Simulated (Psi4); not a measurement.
# CH2S (methanethial): CCSD/def2-TZVPP, part 2 of 2

Psi4 1.11. Earlier steps stand in the parts before.

## (3) The distorted shape

ch2s.xyz reads:

```xyz
4
CH2S
C     -0.074478    -0.001708     0.118814
S      1.330012     0.488372     0.706114
H     -0.950438    -0.145458     0.752084
H     -0.240220    -0.245710    -1.100000
```

run.py reads:

```python
import psi4

psi4.set_memory('1600 MB')
psi4.set_num_threads(1)
psi4.core.set_output_file('psi4.out', False)

with open('ch2s.xyz') as f:
    atoms = ''.join(f.readlines()[2:])
mol = psi4.geometry('0 1\n' + atoms + 'symmetry c1')

psi4.set_options({
    'basis': 'def2-TZVPP',
    'puream': True,
    'e_convergence': 1e-09,
    'd_convergence': 1e-08,
    'scf_type': 'pk',
    'num_frozen_docc': 6,
})

energy_value = psi4.energy("ccsd")
print('E =', round(energy_value, 9))
```

The run is started by

```console
$ python run.py
```

psi4.out:

```text
=> Loading Basis Set <=

    Name: DEF2-TZVPP
    Role: ORBITAL
    Keyword: BASIS

         ---------------------------------------------------------
                                   SCF
                              RHF Reference
                        1 Threads,   1525 MiB Core
         ---------------------------------------------------------

  ==> Geometry <==

    Molecular point group: c1
    Full point group: C1

    Geometry (in Angstrom), charge = 0, multiplicity = 1:

       Center              X                  Y                   Z               Mass
    ------------   -----------------  -----------------  -----------------  -----------------
         C           -0.953615437134    -0.332220994163    -0.395476683995    12.000000000000
         S            0.450874562866     0.157859005837     0.191823316005    31.972071174400
         H           -1.829575437134    -0.475970994163     0.237793316005     1.007825032230
         H           -1.119357437134    -0.576222994163    -1.614290683995     1.007825032230

  Running in c1 symmetry.

  Rotational constants: A =      8.47467  B =      0.59191  C =      0.55327 [cm^-1]
  Rotational constants: A = 254064.26255  B =  17745.07141  C =  16586.58449 [MHz]
  Nuclear repulsion =   44.433915460583826

  Charge       = 0
  Multiplicity = 1
  Electrons    = 24
  Nalpha       = 12
  Nbeta        = 12

  ==> Algorithm <==

  SCF Algorithm Type is PK.
  DIIS enabled.
  MOM disabled.
  Fractional occupation disabled.
  Guess Type is SAD.
  Energy threshold   = 1.00e-09
  Density threshold  = 1.00e-08
  Integral threshold = 1.00e-12

  ==> Primary Basis <==

  Basis Set: DEF2-TZVPP
    Blend: DEF2-TZVPP
    Number of shells: 37
    Number of basis functions: 101
    Number of Cartesian functions: 114
    Spherical Harmonics?: true
    Max angular momentum: 3

  ==> Integral Setup <==

  Using in-core PK algorithm.
   Calculation information:
      Number of atoms:                   4
      Number of AO shells:              37
      Number of primitives:             63
      Number of atomic orbitals:       114
      Number of basis functions:       101

      Integral cutoff                 1.00e-12
      Number of threads:                 1

  Performing in-core PK
  Using 26537952 doubles for integral storage.
  We computed 241288 shell quartets total.
  Whereas there are 247456 unique shell quartets.

  ==> DiskJK: Disk-Based J/K Matrices <==

    J tasked:                  Yes
    K tasked:                  Yes
    wK tasked:                  No
    Memory [MiB]:             1144
    Schwarz Cutoff:          1E-12

  Minimum eigenvalue in the overlap matrix is 7.1609390601E-04.
  Reciprocal condition number of the overlap matrix is 1.2195101970E-04.
    Using symmetric orthogonalization.

  ==> Pre-Iterations <==

  SCF Guess: Superposition of Atomic Densities via on-the-fly atomic UHF (no occupation information).

   -------------------------
    Irrep   Nso     Nmo
   -------------------------
     A        101     101
   -------------------------
    Total     101     101
   -------------------------

  ==> Iterations <==

                        Total Energy        Delta E     RMS |[F,P]|

   @RHF iter SAD:  -435.94699127254620   -4.35947e+02   0.00000e+00
   @RHF iter   1:  -436.51177171435336   -5.64780e-01   2.28937e-03 ADIIS/DIIS
   @RHF iter   2:  -436.53459539696536   -2.28237e-02   6.77511e-04 ADIIS/DIIS
   @RHF iter   3:  -436.53688200817385   -2.28661e-03   1.85849e-04 ADIIS/DIIS
   @RHF iter   4:  -436.53733687014022   -4.54862e-04   6.86759e-05 DIIS
   @RHF iter   5:  -436.53737624830597   -3.93782e-05   2.49535e-05 DIIS
   @RHF iter   6:  -436.53738952862057   -1.32803e-05   1.23815e-05 DIIS
   @RHF iter   7:  -436.53739191762463   -2.38900e-06   3.58130e-06 DIIS
   @RHF iter   8:  -436.53739230571080   -3.88086e-07   1.34304e-06 DIIS
   @RHF iter   9:  -436.53739234113920   -3.54284e-08   2.23532e-07 DIIS
   @RHF iter  10:  -436.53739234229937   -1.16017e-09   3.87177e-08 DIIS
   @RHF iter  11:  -436.53739234232120   -2.18279e-11   5.63650e-09 DIIS
  Energy and wave function converged.

  ==> Post-Iterations <==

    Orbital Energies [Eh]
    ---------------------

    Doubly Occupied:

       1A    -91.951651     2A    -11.332076     3A     -8.957006
       4A     -6.637948     5A     -6.637425     6A     -6.635950
       7A     -1.061797     8A     -0.794517     9A     -0.613643
      10A     -0.539653    11A     -0.420914    12A     -0.349334

    Virtual:

      13A      0.046963    14A      0.146991    15A      0.191802
      16A      0.214877    17A      0.279018    18A      0.313383
      19A      0.337747    20A      0.392622    21A      0.438793
      22A      0.468480    23A      0.473380    24A      0.519876
      25A      0.525566    26A      0.557862    27A      0.588742
      28A      0.614193    29A      0.743151    30A      0.814947
      31A      0.820329    32A      0.959680    33A      1.020844
      34A      1.039837    35A      1.046415    36A      1.150547
      37A      1.228695    38A      1.257996    39A      1.370575
      40A      1.458829    41A      1.494163    42A      1.513927
      43A      1.672776    44A      1.746000    45A      1.753515
      46A      1.761883    47A      1.781751    48A      1.849805
      49A      1.859879    50A      1.907695    51A      1.943462
      52A      1.947981    53A      2.010953    54A      2.085380
      55A      2.100539    56A      2.126148    57A      2.339925
      58A      2.348748    59A      2.486582    60A      2.526801
      61A      2.766298    62A      2.869552    63A      2.953129
      64A      2.973712    65A      3.021386    66A      3.203174
      67A      3.269613    68A      3.334405    69A      3.413444
      70A      3.418836    71A      3.596928    72A      3.598492
      73A      3.620175    74A      3.633608    75A      3.750166
      76A      3.817203    77A      3.930474    78A      4.005786
      79A      4.091649    80A      4.156875    81A      4.202801
      82A      4.206694    83A      4.364853    84A      4.670977
      85A      4.805879    86A      4.854529    87A      5.059762
      88A      5.240746    89A      5.347372    90A      5.565750
      91A      5.658529    92A      7.234062    93A      7.240972
      94A      7.335929    95A      7.460881    96A      7.572311
      97A      9.552493    98A      9.615104    99A     10.063459
     100A     20.950553   101A     23.456386

    Final Occupation by Irrep:
              A
    DOCC [    12 ]
    NA   [    12 ]
    NB   [    12 ]

  @RHF Final Energy:  -436.53739234232120

   => Energetics <=

    Nuclear Repulsion Energy =             44.4339154605838260
    One-Electron Energy =                -690.0787856144497709
    Two-Electron Energy =                 209.1074778115447259
    Total Energy =                       -436.5373923423211409

Computation Completed

Properties will be evaluated at   0.000000,   0.000000,   0.000000 [a0]

Properties computed using the SCF density matrix

 Multipole Moments:

 ------------------------------------------------------------------------------------
     Multipole            Electronic (a.u.)      Nuclear  (a.u.)        Total (a.u.)
 ------------------------------------------------------------------------------------

 L = 1.  Multiply by 2.5417464519 to convert [e a0] to [Debye]
 Dipole X            :          2.0593392           -2.7526365           -0.6932973
 Dipole Y            :          0.7441378           -0.9822340           -0.2380962
 Dipole Z            :          1.0190076           -1.2853623           -0.2663547
 Magnitude           :                                                    0.7799332

 ------------------------------------------------------------------------------------

	total time  =          3 seconds =       0.05 minutes
 MINTS: Wrapper to libmints.

   Calculation information:
      Number of threads:                 1
      Number of atoms:                   4
      Number of AO shells:              37
      Number of SO shells:              37
      Number of primitives:             63
      Number of atomic orbitals:       114
      Number of basis functions:       101

      Number of irreps:                  1
      Integral cutoff                 1.00e-12
      Number of functions per irrep: [ 101 ]

 OEINTS: Overlap, kinetic, potential, dipole, and quadrupole integrals
         stored in file 35.

      Computing two-electron integrals...done
      Computed 12528007 non-zero two-electron integrals.
        Stored in file 33.

	Wfn Parameters:
	--------------------
	Wavefunction         = CCSD
	Number of irreps     = 1
	Number of MOs        = 101
	Number of active MOs = 95
	AO-Basis             = NONE
	Semicanonical        = false
	Reference            = RHF
	Print Level          = 1

	IRREP	# MOs	# FZDC	# DOCC	# SOCC	# VIRT	# FZVR
	-----	-----	------	------	------	------	------
	 A	   101	    6	    6	    0	    89	    0
	Transforming integrals...
	IWL integrals will be deleted.
	(OO|OO)...
	Presorting SO-basis two-electron integrals.
	Sorting File: SO Ints (nn|nn) nbuckets = 1
	Constructing frozen core operators
	Starting first half-transformation.
	Sorting half-transformed integrals.
	First half integral transformation complete.
	Starting second half-transformation.
	Two-electron integral transformation complete.
	(OO|OV)...
	Starting second half-transformation.
	Two-electron integral transformation complete.
	(OO|VV)...
	Starting second half-transformation.
	Two-electron integral transformation complete.
	(OV|OO)...
	Starting first half-transformation.
	Sorting half-transformed integrals.
	First half integral transformation complete.
	Starting second half-transformation.
	Two-electron integral transformation complete.
	(OV|OV)...
	Starting second half-transformation.
	Two-electron integral transformation complete.
	(OV|VV)...
	Starting second half-transformation.
	Two-electron integral transformation complete.
	(VV|OO)...
	Starting first half-transformation.
	Sorting half-transformed integrals.
	First half integral transformation complete.
	Starting second half-transformation.
	Two-electron integral transformation complete.
	(VV|OV)...
	Starting second half-transformation.
	Two-electron integral transformation complete.
	(VV|VV)...
	Starting second half-transformation.
	Two-electron integral transformation complete.
	Frozen core energy     =   -449.89190755289212

	Size of irrep 0 of <ab|cd> integrals:     62.742 (MW) /    501.938 (MB)
	Total:                                    62.742 (MW) /    501.938 (MB)

	Size of irrep 0 of <ia|bc> integrals:      4.230 (MW) /     33.839 (MB)
	Total:                                     4.230 (MW) /     33.839 (MB)

	Size of irrep 0 of tijab amplitudes:       0.285 (MW) /      2.281 (MB)
	Total:                                     0.285 (MW) /      2.281 (MB)

	Nuclear Rep. energy          =     44.43391546058383
	SCF energy                   =   -436.53739234232120
	One-electron energy          =    -54.59908388814470
	Two-electron energy          =     23.51968363812994
	Reference energy             =   -436.53739234232307

	total time  =          9 seconds =       0.15 minutes
            **************************
            *                        *
            *        CCENERGY        *
            *                        *
            **************************

    Nuclear Rep. energy (wfn)     =   44.433915460583826
    SCF energy          (wfn)     = -436.537392342321198
    Reference energy    (file100) = -436.537392342323074

    Input parameters:
    -----------------
    Wave function   =     CCSD
    Reference wfn   =     RHF
    Brueckner       =     No
    Memory (Mbytes) =     1600.0
    Maxiter         =     50
    R_Convergence   =     1.0e-07
    E_Convergence   =     1.0e-09
    Restart         =     Yes
    DIIS            =     Yes
    AO Basis        =     NONE
    ABCD            =     NEW
    Cache Level     =     2
    Cache Type      =     LOW
    Print Level     =     1
    Num. of threads =     1
    # Amps to Print =     10
    Print MP2 Amps? =     No
    Analyze T2 Amps =     No
    Print Pair Ener =     No
    Local CC        =     No
    SCS-MP2         =     False
    SCSN-MP2        =     False
    SCS-CCSD        =     False

MP2 correlation energy -0.3369541072310969
                Solving CC Amplitude Equations
                ------------------------------
  Iter             Energy              RMS        T1Diag      D1Diag    New D1Diag    D2Diag
  ----     ---------------------    ---------   ----------  ----------  ----------   --------
     0        -0.336954107231097    0.000e+00    0.000000    0.000000    0.000000    0.176453
     1        -0.348408115135498    6.656e-02    0.012070    0.034130    0.034130    0.182681
     2        -0.359591910735997    2.639e-02    0.012549    0.035805    0.035805    0.197337
     3        -0.362352001030545    1.244e-02    0.015452    0.045372    0.045372    0.204508
     4        -0.362278549382158    3.779e-03    0.016164    0.047953    0.047953    0.207040
     5        -0.362371778907466    1.693e-03    0.016587    0.049594    0.049594    0.208215
     6        -0.362369289011998    4.824e-04    0.016690    0.050047    0.050047    0.208278
     7        -0.362367061778700    1.395e-04    0.016709    0.050138    0.050138    0.208252
     8        -0.362368308013306    5.593e-05    0.016718    0.050183    0.050183    0.208242
     9        -0.362367944334333    1.576e-05    0.016719    0.050189    0.050189    0.208235
    10        -0.362367700745840    5.210e-06    0.016719    0.050190    0.050190    0.208233
    11        -0.362367844643548    1.563e-06    0.016719    0.050190    0.050190    0.208233
    12        -0.362367846447297    6.229e-07    0.016719    0.050190    0.050190    0.208233
    13        -0.362367870988444    2.139e-07    0.016719    0.050190    0.050190    0.208233
    14        -0.362367866832599    7.823e-08    0.016719    0.050190    0.050190    0.208233
    15        -0.362367868001138    3.108e-08    0.016719    0.050190    0.050190    0.208233
    16        -0.362367868046405    9.988e-09    0.016719    0.050190    0.050190    0.208233
    17        -0.362367868134701    3.645e-09    0.016719    0.050190    0.050190    0.208233

    Iterations converged.

    Largest TIA Amplitudes:
              4   0         0.0342119601
              4  15         0.0242834770
              4   6         0.0233507279
              4  31         0.0113408584
              5   2        -0.0100952839
              5   7         0.0078684245
              2   7         0.0075196159
              5   8         0.0072314286
              3  13        -0.0069445724
              3   4        -0.0063979394

    Largest TIjAb Amplitudes:
      4   4   0   0        -0.1319491578
      4   4   0   9        -0.0423054536
      4   4   9   0        -0.0423054536
      5   5  11  11        -0.0359688572
      5   5  13  13        -0.0351237295
      3   3   0   0        -0.0281145024
      3   3  10  10        -0.0277491783
      5   5   8   8        -0.0271674456
      3   3   4   4        -0.0258859130
      3   4  10   0        -0.0256482735

    SCF energy       (wfn)                    = -436.537392342321198
    Reference energy (file100)                = -436.537392342323074

    Opposite-spin MP2 correlation energy      =   -0.260136933420348
    Same-spin MP2 correlation energy          =   -0.076817173810749
    Singles MP2 correlation energy            =   -0.000000000000000
    MP2 correlation energy                    =   -0.336954107231097
      * MP2 total energy                      = -436.874346449554196

    Opposite-spin CCSD correlation energy     =   -0.292681812794935
    Same-spin CCSD correlation energy         =   -0.069686055339765
    Singles CCSD correlation energy           =    0.000000000000000
    CCSD correlation energy                   =   -0.362367868134701
      * CCSD total energy                     = -436.899760210457771
```

The script printed:

```text
E = -436.89976021
```

It took 30 s on 1 thread of Intel Xeon Platinum 8259CL at 2.50GHz (Skylake/Cascade Lake), shared host; peak memory 1.1 GiB.

## (4) What came out

What follows sums up all 2 parts.

At CCSD/def2-TZVPP, 6 core orbitals frozen:

| quantity | value |
| --- | --- |
| first shape: total energy | -436.91272 Eh |
| first shape: HOMO energy (Hartree–Fock orbitals) | -9.54 eV |
| first shape: LUMO energy (Hartree–Fock orbitals) | 1.28 eV |
| first shape: HOMO–LUMO gap (Hartree–Fock orbitals) | 10.82 eV |
| first shape: correlation energy (6 core orbitals frozen) | -359.9 mEh |
| first shape: T1 diagnostic | 0.016 |
| distorted shape: total energy | -436.89976 Eh |
| distorted shape: HOMO energy (Hartree–Fock orbitals) | -9.51 eV |
| distorted shape: LUMO energy (Hartree–Fock orbitals) | 1.28 eV |
| distorted shape: HOMO–LUMO gap (Hartree–Fock orbitals) | 10.78 eV |
| distorted shape: correlation energy (6 core orbitals frozen) | -362.4 mEh |
| distorted shape: T1 diagnostic | 0.017 |
| energy change with the C1–H4 bond stretched from 1.090 to 1.254 Å | 0.353 eV |

With the C1–H4 bond stretched from 1.090 to 1.254 Å the energy rises by 0.35 eV (34.0 kJ/mol). The first shape isn't relaxed at this level, so the change isn't measured from a minimum.
